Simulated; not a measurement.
B2GeH⁺, quintet in cc-pVTZ: errors against UCCSDT(Q)

Geometry: that of the B2GeH, quartet, kept fixed.

| atom | x (Å) | y (Å) | z (Å) |
| --- | --- | --- | --- |
| B | 0.0134 | -1.0596 | -1.3555 |
| Ge | 0.0042 | 0.0462 | 0.4549 |
| B | -0.0575 | 0.6170 | -1.4835 |
| H | 0.1718 | 1.4195 | -2.3301 |

Basis cc-pVTZ. Correlated methods freeze the noble-gas cores and the filled d shells of p-block atoms, which leaves 10 electrons in 101 orbitals. Prefix R: restricted or restricted open-shell reference; prefix U: unrestricted. No spin–orbit coupling is included, and no scalar relativity.

Full CI isn't at hand for all of this; UCCSDT(Q) serves as the reference, and is uncertain by about the last step of the cluster series.

```
UHF ⟨S²⟩                          : 6.014
T1 diagnostic (RCCSD)             : 0.0359
largest doubles amplitude (RCCSD) : 0.061
T1 diagnostic (UCCSD)             : 0.0300
```

Question: From what is known of these methods and the diagnostics, rank them by the size of their error in total energy against UCCSDT(Q) in cc-pVTZ, smallest first (an estimate: the text doesn't fix the numbers).
A. UHF
B. UCCSD
C. UCCSD(T)
D. UMP2
E. UCCSDT

Answer: E (0.51 kcal/mol), C (1.62 kcal/mol), B (9.04 kcal/mol), D (29.67 kcal/mol), A (149.23 kcal/mol).

All errors are against UCCSDT(Q) in cc-pVTZ. Within each family the higher level lies nearer, as is usual though not guaranteed.

Time and hardware: 68 timed runs behind this (inputs of 4 atoms; 1 unconverged or failed) lasted 2.2 s to 7.1 min of wall time each (median 8.8 s), on 1 to 2 threads of AMD EPYC 7R13, plus one NVIDIA H100 GPU for 63 of the runs. The hosts and some GPUs were shared, and the program was a development build.
